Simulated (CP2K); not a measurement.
# Cl2 (chlorine): BLYP-D3(BJ)/DZVP-MOLOPT-SR-GTH (core potential)

Aim: the energy change on altering one bond length of Cl2 (chlorine) at BLYP-D3(BJ)/DZVP-MOLOPT-SR-GTH (core potential), from 2 runs. 

The results are computed with CP2K 2026.2.

## (1) Starting point

Cl2: 2 atoms, total charge 0, spin state singlet. As SMILES, `ClCl`. Geometry: relaxed at PBE0-D4/def2-TZVP.

Bond lengths: Cl1–Cl2 1.982 Å.

## (2) A single-point energy at BLYP-D3(BJ)/DZVP-MOLOPT-SR-GTH (core potential)

Input file job.inp:

```
&FORCE_EVAL
  METHOD Quickstep
  &DFT
    BASIS_SET_FILE_NAME BASIS_MOLOPT
    POTENTIAL_FILE_NAME GTH_POTENTIALS
    &QS
      METHOD GPW
      EPS_DEFAULT 1.0E-10
    &END QS
    &MGRID
      CUTOFF 400
      REL_CUTOFF 50
      NGRIDS 4
    &END MGRID
    &POISSON
      PERIODIC NONE
      POISSON_SOLVER WAVELET
    &END POISSON
    &SCF
      SCF_GUESS ATOMIC
      EPS_SCF 1.0E-06
      MAX_SCF 100
      ADDED_MOS 5
      &DIAGONALIZATION
        ALGORITHM STANDARD
      &END DIAGONALIZATION
      &MIXING
        METHOD PULAY_MIXING
        ALPHA 0.4
        NBUFFER 8
      &END MIXING
    &END SCF
    &XC
      &XC_FUNCTIONAL BLYP
      &END XC_FUNCTIONAL
      &VDW_POTENTIAL
        POTENTIAL_TYPE PAIR_POTENTIAL
        &PAIR_POTENTIAL
          TYPE DFTD3(BJ)
          PARAMETER_FILE_NAME dftd3.dat
          REFERENCE_FUNCTIONAL BLYP
          R_CUTOFF 15
        &END PAIR_POTENTIAL
      &END VDW_POTENTIAL
    &END XC
    &PRINT
      &MOMENTS
        PERIODIC F
        REFERENCE COM
        MAX_MOMENT 1
      &END MOMENTS
      &MO ON
        ENERGIES T
        OCCUPATION_NUMBERS T
        NDIGITS 6
        &EACH
          QS_SCF 0
        &END EACH
        ADD_LAST NUMERIC
      &END MO
      &HIRSHFELD OFF
      &END HIRSHFELD
    &END PRINT
  &END DFT
  &SUBSYS
    &CELL
      ABC 11.7 11.7 11.7
      PERIODIC NONE
    &END CELL
    &COORD
      UNIT bohr
      Cl     1.5981225    -0.5321469     0.8193852
      Cl    -1.5981225     0.5321469    -0.8193852
    &END COORD
    &TOPOLOGY
      &CENTER_COORDINATES
      &END CENTER_COORDINATES
    &END TOPOLOGY
    &KIND Cl
      BASIS_SET DZVP-MOLOPT-SR-GTH-q7
      POTENTIAL GTH-BLYP-q7
    &END KIND
  &END SUBSYS
&END FORCE_EVAL
&GLOBAL
  PROJECT_NAME job
  RUN_TYPE ENERGY
  PRINT_LEVEL MEDIUM
&END GLOBAL
```

Run with:

```
$ OMP_NUM_THREADS=1 cp2k.psmp -i job.inp > job.out 2>&1
```

What it wrote:

```text
CP2K| version string:                                       CP2K version 2026.2
[...]
 GLOBAL| Method name                                                        CP2K
[...]
 GLOBAL| Run type                                                         ENERGY
[...]
 DFT| Spin restricted Kohn-Sham (RKS) calculation                            RKS
 DFT| Multiplicity                                                             1
[...]
 DFT| Charge                                                                   0
[...]
 FUNCTIONAL| BECKE88:
 FUNCTIONAL| LYP:
[...]
 QS| Method:                                                                 GPW
[...]
 QS| Density cutoff [a.u.]:                                                200.0
[...]
 QS| Relative density cutoff [a.u.]:                                        25.0
[...]
                             - Atoms:                                          2
[...]
                             - Spherical basis functions:                     26
[...]
 Number of electrons:                                                         14
[...]
     1 NoMix/Diag. 0.40E+00    3.0     0.67206653       -29.9289893915 -2.99E+01
[...]
    13 Pulay/Diag. 0.40E+00    2.7     0.00000100       -29.8411687675 -2.47E-06
  *** SCF run converged in    13 steps ***
[...]
  Overlap energy of the core charge distribution:               0.00000000136096
  Self energy of the core charge distribution:                -67.42753559473186
  Core Hamiltonian energy:                                     15.50499141295539
  Hartree energy:                                              27.80845948135021
  Exchange-correlation energy:                                 -5.72460945966810
  Dispersion energy:                                           -0.00247460881547
  Total energy:                                               -29.84116876754887
[...]
                     Mulliken Population Analysis
 #  Atom  Element  Kind  Atomic population                           Net charge
       1     Cl       1          7.000000                             -0.000000
       2     Cl       1          7.000000                              0.000000
 # Total charge                             14.000000                  0.000000
[...]
  Dipole moment [Debye]
    X=  0.2516522E-07 Y= -0.2019662E-05 Z=  0.5211090E-07  Total=      0.0000020
 ENERGY| Total FORCE_EVAL ( QS ) energy [hartree]            -29.841168767548869
[...]
```

It took 38 s on 1 thread of Arm Neoverse V1, shared host; peak memory 1.9 GiB.

## (3) The distorted shape

Input file run.inp:

```
&global
    project run
    run_type ENERGY
    print_level MEDIUM
&end

&force_eval
    method QS
    &dft
        basis_set_file_name BASIS_MOLOPT
        potential_file_name GTH_POTENTIALS
        charge 0
        multiplicity 1
        &qs
            method GPW
            eps_default 1.0E-10
        &end
        # real-space grids
        &mgrid
            cutoff 400
            rel_cutoff 50
            ngrids 4
        &end
        # isolated system
        &poisson
            periodic NONE
            poisson_solver WAVELET
        &end
        # SCF settings
        &scf
            scf_guess ATOMIC
            eps_scf 1.0E-06
            max_scf 40
            &ot ON
                minimizer DIIS
                preconditioner FULL_SINGLE_INVERSE
            &end
            &outer_scf
                eps_scf 1.0E-06
                max_scf 8
            &end
        &end
        # exchange and correlation
        &xc
            &xc_functional BLYP
            &end
            &vdw_potential
                potential_type PAIR_POTENTIAL
                &pair_potential
                    type DFTD3(BJ)
                    parameter_file_name dftd3.dat
                    reference_functional BLYP
                    r_cutoff 15
                &end
            &end
        &end
        # extra output
        &print
            &moments
                periodic F
                reference COM
                max_moment 1
            &end
            &mo_cubes
                nlumo 5
                nhomo -1
                write_cube F
            &end
            &hirshfeld OFF
            &end
        &end
    &end
    &subsys
        &cell
            abc [angstrom] 11.9 11.9 11.9
            periodic NONE
        &end
        &coord
            UNIT bohr
            Cl     2.0775838    -0.6917985     1.0652141
            Cl    -1.5981225     0.5321469    -0.8193852
        &end
        &topology
            &center_coordinates
            &end
        &end
        &kind Cl
            basis_set DZVP-MOLOPT-SR-GTH-q7
            potential GTH-BLYP-q7
        &end
    &end
&end
```

Run with:

```
$ OMP_NUM_THREADS=1 cp2k.psmp -i run.inp > run.out 2>&1
```

What it wrote:

```text
CP2K| version string:                                       CP2K version 2026.2
[...]
 GLOBAL| Method name                                                        CP2K
[...]
 GLOBAL| Run type                                                         ENERGY
[...]
 DFT| Spin restricted Kohn-Sham (RKS) calculation                            RKS
 DFT| Multiplicity                                                             1
[...]
 DFT| Charge                                                                   0
[...]
 FUNCTIONAL| BECKE88:
 FUNCTIONAL| LYP:
[...]
 QS| Method:                                                                 GPW
[...]
 QS| Density cutoff [a.u.]:                                                200.0
[...]
 QS| Relative density cutoff [a.u.]:                                        25.0
[...]
                             - Atoms:                                          2
[...]
                             - Spherical basis functions:                     26
[...]
 Number of electrons:                                                         14
[...]
     1 OT DIIS     0.80E-01    3.1     0.26645139       -29.2312336318 -2.92E+01
[...]
    38 OT DIIS     0.80E-01    2.4     0.00000083       -29.8303841083 -7.01E-11
  *** SCF run converged in    38 steps ***
[...]
  Overlap energy of the core charge distribution:               0.00000000000123
  Self energy of the core charge distribution:                -67.42753559473186
  Core Hamiltonian energy:                                     15.27593111134100
  Hartree energy:                                              27.97403767205598
  Exchange-correlation energy:                                 -5.65038672620065
  Dispersion energy:                                           -0.00243057078481
  Total energy:                                               -29.83038410831911
[...]
                     Mulliken Population Analysis
 #  Atom  Element  Kind  Atomic population                           Net charge
       1     Cl       1          7.000000                              0.000000
       2     Cl       1          7.000000                             -0.000000
 # Total charge                             14.000000                 -0.000000
[...]
  Dipole moment [Debye]
    X= -0.2290221E-05 Y=  0.1354114E-05 Z= -0.7614307E-07  Total=      0.0000027
[...]
 HOMO - LUMO gap [eV] :    1.528349
 ENERGY| Total FORCE_EVAL ( QS ) energy [hartree]            -29.830384108319109
[...]
```

Run time: 97 s. Hardware: 1 thread of Arm Neoverse V1, shared host; peak memory 1.1 GiB.

## (4) Outcome

At BLYP-D3(BJ)/DZVP-MOLOPT-SR-GTH (core potential):

```
                                                           quantity         value
                                          first shape: total energy  -29.84117 Eh
                                         first shape: dipole moment        0.00 D
                                           first shape: HOMO energy      -6.94 eV
                                           first shape: LUMO energy      -3.93 eV
                                         first shape: HOMO–LUMO gap       3.00 eV
                                     first shape: dispersion energy  -6.50 kJ/mol
                                      distorted shape: total energy  -29.83038 Eh
                                     distorted shape: dipole moment        0.00 D
                                       distorted shape: HOMO energy      -7.48 eV
                                       distorted shape: LUMO energy      -5.95 eV
                                     distorted shape: HOMO–LUMO gap       1.53 eV
                                 distorted shape: dispersion energy  -6.38 kJ/mol
energy change with the Cl1–Cl2 bond stretched from 1.982 to 2.280 Å      0.293 eV
```

In words: With the Cl1–Cl2 bond stretched from 1.982 to 2.280 Å the energy rises by 0.29 eV (28.3 kJ/mol). The first shape isn't relaxed at this level, so the change isn't measured from a minimum.
